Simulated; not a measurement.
Input for the program: R-RI-MP2/aug-cc-pV(Q+d)Z on H2O (SMILES O) with ghost functions, monomers drawn apart or pushed together. Files ending in .json are basis or fitting sets from the Basis Set Exchange.

Input:
```yaml
crystal:
  periodic: [false, false, false]
  atoms:
    - {symbol: O, position_ang: [0.04092865, 0.33230201, 0.25285459]}
    - {symbol: H, position_ang: [0.79409459, 0.84827547, -0.05584907]}
    - {symbol: H, position_ang: [0.18620983, -0.56719311, -0.06111981]}
basis:
  gaussian:
    orbitals: aug-cc-pV_Q+d_Z.json
    fitting: {mean_field: def2-universal-JKFIT, correlation: aug-cc-pVQZ-RIFIT.json}
    ghost_atoms:
      - {symbol: Cl, position_ang: [-0.50054367, 0.54831046, 4.83719940]}
      - {symbol: H, position_ang: [-0.39940717, 0.50935629, 3.53744875]}
magnetization: {spin_polarized: false}
correlation: {method: mp2, electrons: outside_noble_gas}
scf: {lower_state_search: off}
```

It printed:

```
WARN dft: RAYON_NUM_THREADS=2 ignored (pool sized by the plan → 2); use --threads N
Functional definition: HF
these checks for a lower state are left out or cut short: stability, starts, cluster_reference, orbital_swaps, neighbouring_geometries, increment
integrals: 0.23 GiB planned
259 factors; integrals over basis functions are off by at most 5.7e0 eV
mean field: 0.43 GiB planned
mean field evaluation 1: about -2067.9620 eV, gradient 3.4e1 eV
mean field evaluation 2: about -2069.1089 eV, gradient 2.3e1 eV
mean field evaluation 4: about -2069.8466 eV, gradient 3.4e-1 eV
mean field -2069.84713740 eV, -76.0654793066 hartree, gradient 1.1e-6 eV, S^2 0.000000; 0 other end points of the search recorded, 0 dependent functions left out
1 core orbitals not correlated
602 factors; their error is unknown
reference -2069.84713740 eV, -76.0654793066 hartree; 4, 4 occupied and 302, 302 virtual orbitals, 602 factors
second order -7.78894066 eV of doubles, -0.00000000 eV of singles
Total energy: -2077.63607805 eV, -76.3517175961 hartree
Checks for a lower state left out: stability, starts, cluster_reference, orbital_swaps, neighbouring_geometries, increment
```

Self-consistency was reached.

Cost: roughly 1.7 core-seconds.
